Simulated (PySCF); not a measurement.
# BNH4 (SMILES BN) at NEVPT2(4,4)/def2-SVP (sfX2C, density fitting with cc-pvtz-jkfit), part 2 of 2

PySCF 2.14.0. Earlier steps stand in the parts before.

### 3 The doublet cation, same level

input.py

```python
import numpy
from pyscf import gto, scf, mp, mcscf, mrpt

system = gto.Mole()
system.atom = [
    ('B', (-0.128200, -0.679600, -0.025600)),
    ('N', (0.146100, 0.677400, 0.010800)),
    ('H', (0.225800, -1.368000, 0.887500)),
    ('H', (-0.712000, -1.128700, -0.969200)),
    ('H', (-0.121600, 1.313700, -0.720800)),
    ('H', (0.632000, 1.121400, 0.771300)),
]
system.verbose = 4
system.charge = 1
system.spin = 1
system.basis = 'def2-svp'
system.max_memory = 1860
system.build()

myscf = scf.ROHF(system)
myscf = myscf.sfx2c1e()
myscf = myscf.density_fit(auxbasis='cc-pvtz-jkfit')
myscf.kernel()
if not myscf.converged:
    myscf = myscf.newton().run(myscf.mo_coeff, myscf.mo_occ)

pt = mp.MP2(scf.addons.convert_to_uhf(myscf)).run()
noons, natorbs = mcscf.addons.make_natural_orbitals(pt)
print('natural occupations', numpy.round(noons[:40], 4))
cas = mcscf.CASSCF(myscf, 4, 3)
cas.fix_spin_(ss=0.75)
cas.natorb = True
cas.kernel(natorbs)
e_pt2 = mrpt.NEVPT(cas).kernel()
e_final = cas.e_tot + e_pt2
print(f'total energy: {e_final:.8f} hartree')
```

On the command line:

```console
$ OMP_NUM_THREADS=1 python input.py
```

Standard output:

```text
PySCF version 2.14.0

[INPUT] num. atoms = 6
[INPUT] num. electrons = 15
[INPUT] charge = 1
[INPUT] spin (= nelec alpha-beta = 2S) = 1
[INPUT] symmetry False subgroup None
[INPUT] Mole.unit = angstrom
[INPUT] Symbol           X                Y                Z      unit          X                Y                Z       unit  Magmom
[INPUT]  1 B     -0.128200000000  -0.679600000000  -0.025600000000 AA   -0.242262889169  -1.284257874254  -0.048376988789 Bohr   0.0
[INPUT]  2 N      0.146100000000   0.677400000000   0.010800000000 AA    0.276088986799   1.280100476780   0.020409042145 Bohr   0.0
[INPUT]  3 H      0.225800000000  -1.368000000000   0.887500000000 AA    0.426700158927  -2.585145338405   1.677131935551 Bohr   0.0
[INPUT]  4 H     -0.712000000000  -1.128700000000  -0.969200000000 AA   -1.345485000690  -2.132933876797  -1.831522559928 Bohr   0.0
[INPUT]  5 H     -0.121600000000   1.313700000000  -0.720800000000 AA   -0.229790696747   2.482533209841  -1.362114590586 Bohr   0.0
[INPUT]  6 H      0.632000000000   1.121400000000   0.771300000000 AA    1.194306910725   2.119138876087   1.457545759877 Bohr   0.0

nuclear repulsion = 32.3160930632083
number of shells = 24
number of NR pGTOs = 76
number of NR cGTOs = 48
basis = def2-svp
ecp = {}

******** <class 'pyscf.df.df_jk.DFsfX2C1eROHF'> ********
method = DFsfX2C1eROHF
initial guess = minao
damping factor = 0
level_shift factor = 0
DIIS = <class 'pyscf.scf.diis.CDIIS'>
diis_start_cycle = 1
diis_space = 8
diis_damp = 0
SCF conv_tol = 1e-09
SCF conv_tol_grad = None
SCF max_cycles = 50
direct_scf = False
num. doubly occ = 7  num. singly occ = 1

******** <class 'pyscf.x2c.sfx2c1e.SpinFreeX2CHelper'> ********
approx = 1e
xuncontract = 1
Set gradient conv threshold to 3.16228e-05
******** <class 'pyscf.df.df.DF'> ********
auxbasis = cc-pvtz-jkfit
init E= -81.4852778662913
  HOMO = -0.345111762758305  LUMO = 0.0568235658042844  gap/eV = 10.93722
cycle= 1 E= -81.0064921516808  delta_E= 0.479  |g|= 0.511  |ddm|= 1.47
  HOMO = -0.741266822468508  LUMO = -0.135167719678106  gap/eV = 16.49280
cycle= 2 E= -80.8384246905961  delta_E= 0.168  |g|= 0.877  |ddm|= 0.91
  HOMO = -0.659271927501552  LUMO = -0.13693071791897  gap/eV = 14.21363
cycle= 3 E= -81.0935325856193  delta_E= -0.255  |g|= 0.199  |ddm|= 0.825
  HOMO = -0.607759754380941  LUMO = -0.100559682606018  gap/eV = 13.80162
cycle= 4 E= -81.1045295162515  delta_E= -0.011  |g|= 0.0932  |ddm|= 0.111
  HOMO = -0.592644038512377  LUMO = -0.106396056563161  gap/eV = 13.23148
cycle= 5 E= -81.1071046899622  delta_E= -0.00258  |g|= 0.0335  |ddm|= 0.0538
  HOMO = -0.584366870214773  LUMO = -0.105258001821779  gap/eV = 13.03722
cycle= 6 E= -81.1074854856553  delta_E= -0.000381  |g|= 0.00434  |ddm|= 0.0268
  HOMO = -0.583050651463072  LUMO = -0.105176887308545  gap/eV = 13.00361
cycle= 7 E= -81.1074919277935  delta_E= -6.44e-06  |g|= 0.000269  |ddm|= 0.00419
  HOMO = -0.583005176700492  LUMO = -0.105150638353548  gap/eV = 13.00308
cycle= 8 E= -81.107491957207  delta_E= -2.94e-08  |g|= 4.09e-05  |ddm|= 0.000375
  HOMO = -0.583000661721162  LUMO = -0.105152103451127  gap/eV = 13.00292
cycle= 9 E= -81.1074919579385  delta_E= -7.31e-10  |g|= 8.87e-06  |ddm|= 5.65e-05
  HOMO = -0.583002499978818  LUMO = -0.105149891920794  gap/eV = 13.00303
Extra cycle  E= -81.1074919579933  delta_E= -5.49e-11  |g|= 3.71e-06  |ddm|= 1.87e-05
converged SCF energy = -81.1074919579933

******** <class 'pyscf.mp.dfump2.DFUMP2'> ********
nocc = (np.int64(8), np.int64(7)), nmo = (48, 48)
E(DFUMP2) = -81.3252648568126  E_corr = -0.217772898819225
E(SCS-DFUMP2) = -81.332226764905  E_corr = -0.224734806911686
E_corr(same-spin) = -0.0422223134669815
E_corr(oppo-spin) = -0.175550585352244
natural occupations [1.9999e+00 1.9998e+00 1.9846e+00 1.9784e+00 1.9765e+00 1.9729e+00
 1.9721e+00 9.9210e-01 1.6000e-02 1.4400e-02 1.1900e-02 1.1000e-02
 9.3000e-03 8.9000e-03 6.4000e-03 6.3000e-03 4.8000e-03 4.2000e-03
 4.0000e-03 3.9000e-03 3.7000e-03 3.3000e-03 2.9000e-03 2.3000e-03
 1.6000e-03 9.0000e-04 8.0000e-04 7.0000e-04 7.0000e-04 7.0000e-04
 6.0000e-04 5.0000e-04 5.0000e-04 5.0000e-04 4.0000e-04 4.0000e-04
 4.0000e-04 4.0000e-04 3.0000e-04 3.0000e-04]

******** <class 'pyscf.mcscf.df.DFCASSCF'> ********
CAS (2e+1e, 4o), ncore = 6, nvir = 38
max_cycle_macro = 50
max_cycle_micro = 4
conv_tol = 1e-07
conv_tol_grad = None
orbital rotation max_stepsize = 0.02
orbital rotation threshold for CI restart = 0.01
augmented hessian ah_max_cycle = 30
augmented hessian ah_conv_tol = 1e-12
augmented hessian ah_linear dependence = 1e-14
augmented hessian ah_level shift = 1e-08
augmented hessian ah_start_tol = 2.5
augmented hessian ah_start_cycle = 3
augmented hessian ah_grad_trust_region = 3
kf_trust_region = 3
kf_interval = 4
ci_response_space = 4
ci_grad_trust_region = 3
with_dep4 0
natorb = True
canonicalization = True
sorting_mo_energy = False
ao2mo_level = 2
internal_rotation = False
******** <class 'pyscf.fci.addons.SpinPenaltyFCISolver'> ********
max. cycles = 50
conv_tol = 1e-08
davidson only = True
linear dependence = 1e-12
level shift = 0.001
max iter space = 12
nroots = 1
pspace_size = 400
spin = None
DFCASCI/DFCASSCF: density fitting for JK matrix and 2e integral transformation
CASCI E = -81.1143632898891  S^2 = 0.7500000
Set conv_tol_grad to 0.000316228
macro iter   1 ( 21 JK    4 micro), CASSCF E = -81.1174005247411  dE = -3.03723485e-03  S^2 = 0.7500000
               |grad[o]|=0.0122  |grad[c]|=0.0246  |ddm|=0.00469  |maxRot[o]|=0.212
macro iter   2 ( 21 JK    4 micro), CASSCF E = -81.1202316890936  dE = -2.83116435e-03  S^2 = 0.7500000
               |grad[o]|=0.0105  |grad[c]|=0.00611  |ddm|=0.00157  |maxRot[o]|=0.175
macro iter   3 ( 21 JK    4 micro), CASSCF E = -81.1230207695741  dE = -2.78908048e-03  S^2 = 0.7500000
               |grad[o]|=0.00818  |grad[c]|=0.00798  |ddm|=0.00256  |maxRot[o]|= 0.26
macro iter   4 ( 16 JK    4 micro), CASSCF E = -81.1232145022369  dE = -1.93732663e-04  S^2 = 0.7500000
               |grad[o]|=0.00395  |grad[c]|=0.00145  |ddm|=0.000618  |maxRot[o]|=0.0854
macro iter   5 ( 13 JK    3 micro), CASSCF E = -81.1232192183013  dE = -4.71606437e-06  S^2 = 0.7500000
               |grad[o]|=0.000893  |grad[c]|=0.000648  |ddm|=0.000184  |maxRot[o]|=0.00918
macro iter   6 (  6 JK    1 micro), CASSCF E = -81.1232250325464  dE = -5.81424509e-06  S^2 = 0.7500000
               |grad[o]|=9.41e-05  |grad[c]|=0.00281  |ddm|=0.00014  |maxRot[o]|=0.0339
macro iter   7 ( 21 JK    4 micro), CASSCF E = -81.1235516505560  dE = -3.26618010e-04  S^2 = 0.7500000
               |grad[o]|=0.000284  |grad[c]|=0.00921  |ddm|=0.0018  |maxRot[o]|=0.309
macro iter   8 ( 19 JK    4 micro), CASSCF E = -81.1239172755415  dE = -3.65624986e-04  S^2 = 0.7500000
               |grad[o]|=0.00314  |grad[c]|=0.00856  |ddm|=0.00179  |maxRot[o]|=0.264
macro iter   9 ( 18 JK    4 micro), CASSCF E = -81.1239907559846  dE = -7.34804431e-05  S^2 = 0.7500000
               |grad[o]|=0.00271  |grad[c]|=0.0118  |ddm|=0.00265  |maxRot[o]|= 0.11
macro iter  10 ( 19 JK    4 micro), CASSCF E = -81.1240727470937  dE = -8.19911091e-05  S^2 = 0.7500000
               |grad[o]|=0.00492  |grad[c]|=0.00434  |ddm|=0.000799  |maxRot[o]|=0.0755
macro iter  11 ( 20 JK    4 micro), CASSCF E = -81.1240694051896  dE =  3.34190409e-06  S^2 = 0.7500000
               |grad[o]|=0.00148  |grad[c]|=0.00389  |ddm|=0.000718  |maxRot[o]|=0.0408
macro iter  12 ( 19 JK    4 micro), CASSCF E = -81.1241318240707  dE = -6.24188812e-05  S^2 = 0.7500000
               |grad[o]|=0.00169  |grad[c]|=0.00168  |ddm|=0.00033  |maxRot[o]|=0.0532
macro iter  13 ( 19 JK    4 micro), CASSCF E = -81.1241662897856  dE = -3.44657149e-05  S^2 = 0.7500000
               |grad[o]|=0.000873  |grad[c]|=0.00237  |ddm|=0.000879  |maxRot[o]|=0.0571
macro iter  14 ( 21 JK    4 micro), CASSCF E = -81.1243478344300  dE = -1.81544644e-04  S^2 = 0.7500000
               |grad[o]|=0.000937  |grad[c]|=0.00732  |ddm|=0.0028  |maxRot[o]|=0.161
macro iter  15 ( 21 JK    4 micro), CASSCF E = -81.1250259259605  dE = -6.78091531e-04  S^2 = 0.7500000
               |grad[o]|=0.00154  |grad[c]|=0.0112  |ddm|=0.0048  |maxRot[o]|= 0.27
macro iter  16 ( 21 JK    4 micro), CASSCF E = -81.1260529188579  dE = -1.02699290e-03  S^2 = 0.7500000
               |grad[o]|=0.00235  |grad[c]|=0.0108  |ddm|=0.00352  |maxRot[o]|= 0.29
macro iter  17 ( 21 JK    4 micro), CASSCF E = -81.1270136224637  dE = -9.60703606e-04  S^2 = 0.7500000
               |grad[o]|=0.00277  |grad[c]|=0.00954  |ddm|=0.00491  |maxRot[o]|=0.301
macro iter  18 ( 14 JK    4 micro), CASSCF E = -81.1272298236023  dE = -2.16201139e-04  S^2 = 0.7500000
               |grad[o]|=0.00271  |grad[c]|=0.00401  |ddm|=0.00668  |maxRot[o]|=0.153
macro iter  19 ( 13 JK    3 micro), CASSCF E = -81.1272358868313  dE = -6.06322905e-06  S^2 = 0.7500000
               |grad[o]|=0.000844  |grad[c]|=0.000409  |ddm|=0.00151  |maxRot[o]|=0.0201
macro iter  20 (  4 JK    1 micro), CASSCF E = -81.1272360184121  dE = -1.31580776e-07  S^2 = 0.7500000
               |grad[o]|=0.000123  |grad[c]|=0.000211  |ddm|=0.000113  |maxRot[o]|=0.00185
macro iter  21 (  3 JK    1 micro), CASSCF E = -81.1272360473144  dE = -2.89023063e-08  S^2 = 0.7500000
               |grad[o]|=5.73e-05  |grad[c]|=0.000114  |ddm|=6.85e-05  |maxRot[o]|=0.00101
1-step CASSCF converged in  21 macro (351 JK  73 micro) steps
CASSCF canonicalization
Natural occ [1.98794012 0.99695775 0.01140492 0.00369721]
Natural orbital (expansion on meta-Lowdin AOs) in CAS space
               #1        #2        #3        #4
0 B 1s           0.00836   0.00000   0.00477  -0.00000
0 B 2s           0.20702   0.00001   0.47216   0.00030
0 B 3s          -0.02915   0.00001  -0.05586   0.00021
0 B 2px         -0.09770   0.23655  -0.12022   0.55653
0 B 2py         -0.48332  -0.04451  -0.59355  -0.10478
0 B 2pz         -0.01294  -0.12522  -0.01576  -0.29460
0 B 3px         -0.01757   0.02626  -0.03068   0.00567
0 B 3py         -0.08691  -0.00494  -0.15208  -0.00095
0 B 3pz         -0.00232  -0.01390  -0.00411  -0.00299
0 B 3dxy         0.01597  -0.02891   0.05647  -0.13670
0 B 3dyz         0.00370   0.01606   0.00437   0.07597
0 B 3dz^2       -0.02900   0.00073  -0.07332   0.00337
0 B 3dxz        -0.00624   0.00240   0.01483   0.01117
0 B 3dx2-y2     -0.03742  -0.01172  -0.13502  -0.05539
1 N 1s          -0.01092   0.00000  -0.00122  -0.00000
1 N 2s           0.45290  -0.00004  -0.33980   0.00032
1 N 3s          -0.02768   0.00001   0.11382   0.00047
1 N 2px          0.13760   0.83780  -0.07464  -0.17545
1 N 2py          0.68076  -0.15733  -0.36922   0.03257
1 N 2pz          0.01847  -0.44341  -0.01007   0.09282
1 N 3px          0.00732  -0.01681  -0.04019  -0.59601
1 N 3py          0.03622   0.00316  -0.20013   0.11155
1 N 3pz          0.00098   0.00890  -0.00557   0.31540
1 N 3dxy         0.01254   0.00973  -0.02373  -0.15640
1 N 3dyz         0.00198  -0.00541  -0.01547   0.08680
1 N 3dz^2       -0.01970  -0.00025   0.07602   0.00407
1 N 3dxz        -0.00102  -0.00081   0.05039   0.01214
1 N 3dx2-y2     -0.02968   0.00395   0.05325  -0.06230
2 H 1s          -0.06002  -0.00002  -0.04022  -0.00005
2 H 2s           0.00572   0.00000   0.01480  -0.00000
2 H 2px         -0.00251   0.00193  -0.00773   0.02233
2 H 2py         -0.01033  -0.00036  -0.03434  -0.00424
2 H 2pz         -0.00107  -0.00102  -0.00241  -0.01184
3 H 1s          -0.06001  -0.00003  -0.04021  -0.00005
3 H 2s           0.00572   0.00000   0.01480   0.00000
3 H 2px         -0.00171   0.00192  -0.00623   0.02235
3 H 2py         -0.01053  -0.00037  -0.03472  -0.00424
3 H 2pz          0.00051  -0.00102   0.00056  -0.01182
4 H 1s          -0.04117  -0.00002  -0.05057  -0.00042
4 H 2s          -0.00346   0.00000  -0.07505   0.00014
4 H 2px          0.00057  -0.01305  -0.02370  -0.08689
4 H 2py          0.00541   0.00245  -0.05856   0.01633
4 H 2pz         -0.00085   0.00691  -0.02417   0.04583
5 H 1s          -0.04134  -0.00003  -0.05089  -0.00042
5 H 2s          -0.00343   0.00000  -0.07504   0.00014
5 H 2px          0.00157  -0.01305  -0.00096  -0.08681
5 H 2py          0.00516   0.00245  -0.06432   0.01631
5 H 2pz          0.00114   0.00691   0.02083   0.04611
<CAS-nat-orb|mo-hf>  7      3        0.52482713
<CAS-nat-orb|mo-hf>  7      4        0.73057663
<CAS-nat-orb|mo-hf>  7      6       -0.43672422
<CAS-nat-orb|mo-hf>  8      8        0.99993730
<CAS-nat-orb|mo-hf>  9      18      -0.53176198
<CAS-nat-orb|mo-hf>  10     9       -0.56850240
<CAS-nat-orb|mo-hf>  10     22      -0.78760866
CASSCF energy = -81.1272360473144
CASCI E = -81.1272360473144  E(CI) = -5.17965016281961  S^2 = 0.7500000

******** <class 'pyscf.mrpt.nevpt2.NEVPT'> ********
NEVPT2 (2e+1e, 4o), ncore = 6, nvir = 38
root = 0
Natural occ [1.98794012 0.99695775 0.01140492 0.00369721]
Natural orbital (expansion on meta-Lowdin AOs) in CAS space
               #1        #2        #3        #4
0 B 1s           0.00836   0.00000   0.00477  -0.00000
0 B 2s           0.20702   0.00001   0.47216   0.00030
0 B 3s          -0.02915   0.00001  -0.05586   0.00021
0 B 2px         -0.09770   0.23655  -0.12022   0.55653
0 B 2py         -0.48332  -0.04451  -0.59355  -0.10478
0 B 2pz         -0.01294  -0.12522  -0.01576  -0.29460
0 B 3px         -0.01757   0.02626  -0.03068   0.00567
0 B 3py         -0.08691  -0.00494  -0.15208  -0.00095
0 B 3pz         -0.00232  -0.01390  -0.00411  -0.00299
0 B 3dxy         0.01597  -0.02891   0.05647  -0.13670
0 B 3dyz         0.00370   0.01606   0.00437   0.07597
0 B 3dz^2       -0.02900   0.00073  -0.07332   0.00337
0 B 3dxz        -0.00624   0.00240   0.01483   0.01117
0 B 3dx2-y2     -0.03742  -0.01172  -0.13502  -0.05539
1 N 1s          -0.01092   0.00000  -0.00122  -0.00000
1 N 2s           0.45290  -0.00004  -0.33980   0.00032
1 N 3s          -0.02768   0.00001   0.11382   0.00047
1 N 2px          0.13760   0.83780  -0.07464  -0.17545
1 N 2py          0.68076  -0.15733  -0.36922   0.03257
1 N 2pz          0.01847  -0.44341  -0.01007   0.09282
1 N 3px          0.00732  -0.01681  -0.04019  -0.59601
1 N 3py          0.03622   0.00316  -0.20013   0.11155
1 N 3pz          0.00098   0.00890  -0.00557   0.31540
1 N 3dxy         0.01254   0.00973  -0.02373  -0.15640
1 N 3dyz         0.00198  -0.00541  -0.01547   0.08680
1 N 3dz^2       -0.01970  -0.00025   0.07602   0.00407
1 N 3dxz        -0.00102  -0.00081   0.05039   0.01214
1 N 3dx2-y2     -0.02968   0.00395   0.05325  -0.06230
2 H 1s          -0.06002  -0.00002  -0.04022  -0.00005
2 H 2s           0.00572   0.00000   0.01480  -0.00000
2 H 2px         -0.00251   0.00193  -0.00773   0.02233
2 H 2py         -0.01033  -0.00036  -0.03434  -0.00424
2 H 2pz         -0.00107  -0.00102  -0.00241  -0.01184
3 H 1s          -0.06001  -0.00003  -0.04021  -0.00005
3 H 2s           0.00572   0.00000   0.01480   0.00000
3 H 2px         -0.00171   0.00192  -0.00623   0.02235
3 H 2py         -0.01053  -0.00037  -0.03472  -0.00424
3 H 2pz          0.00051  -0.00102   0.00056  -0.01182
4 H 1s          -0.04117  -0.00002  -0.05057  -0.00042
4 H 2s          -0.00346   0.00000  -0.07505   0.00014
4 H 2px          0.00057  -0.01305  -0.02370  -0.08689
4 H 2py          0.00541   0.00245  -0.05856   0.01633
4 H 2pz         -0.00085   0.00691  -0.02417   0.04583
5 H 1s          -0.04134  -0.00003  -0.05089  -0.00042
5 H 2s          -0.00343   0.00000  -0.07504   0.00014
5 H 2px          0.00157  -0.01305  -0.00096  -0.08681
5 H 2py          0.00516   0.00245  -0.06432   0.01631
5 H 2pz          0.00114   0.00691   0.02083   0.04611
<CAS-nat-orb|mo-hf>  7      3        0.52482713
<CAS-nat-orb|mo-hf>  7      4        0.73057663
<CAS-nat-orb|mo-hf>  7      6       -0.43672422
<CAS-nat-orb|mo-hf>  8      8        0.99993730
<CAS-nat-orb|mo-hf>  9      18      -0.53176198
<CAS-nat-orb|mo-hf>  10     9       -0.56850240
<CAS-nat-orb|mo-hf>  10     22      -0.78760866
Using density fitting integrals for NEVPT2
Sr    (-1)',   E = -0.00478545682921
Si    (+1)',   E = -0.00073093368728
Sijrs (0)  ,   E = -0.10518443123737
Sijr  (+1) ,   E = -0.00834607999154
Srsi  (-1) ,   E = -0.03281824335664
Srs   (-2) ,   E = -0.01126269181708
Sij   (+2) ,   E = -0.00074172774902
Sir   (0)' ,   E = -0.03414841286260
Nevpt2 Energy = -0.198017977530745
total energy: -81.32525402 hartree
```

Run time: 11 s. Hardware: 1 thread of Intel Xeon Platinum 8259CL at 2.50GHz (Skylake/Cascade Lake), shared host; peak memory 0.15 GiB.

### 4 Outcome

The summary covers parts 1 to 2.

At NEVPT2(4,4)/def2-SVP (sfX2C, density fitting with cc-pvtz-jkfit):

```
                                           quantity         value
                         singlet BNH4: total energy  -81.73121 Eh
 singlet BNH4: dipole moment (Hartree–Fock density)        1.92 D
  singlet BNH4: HOMO energy (Hartree–Fock orbitals)     -11.94 eV
  singlet BNH4: LUMO energy (Hartree–Fock orbitals)       4.16 eV
singlet BNH4: HOMO–LUMO gap (Hartree–Fock orbitals)      16.10 eV
                       doublet cation: total energy  -81.32525 Eh
 vertical ionisation energy (to the doublet cation)     11.047 eV
```

What this shows: The vertical ionisation energy comes to 11.05 eV (1066 kJ/mol). Mulliken charges (singlet BNH4) of the mean-field density run from -0.24 on N2 to +0.17 on B1. Mulliken charges (doublet cation) of the mean-field density run from +0.04 on H3 to +0.25 on H5; they depend strongly on the basis.
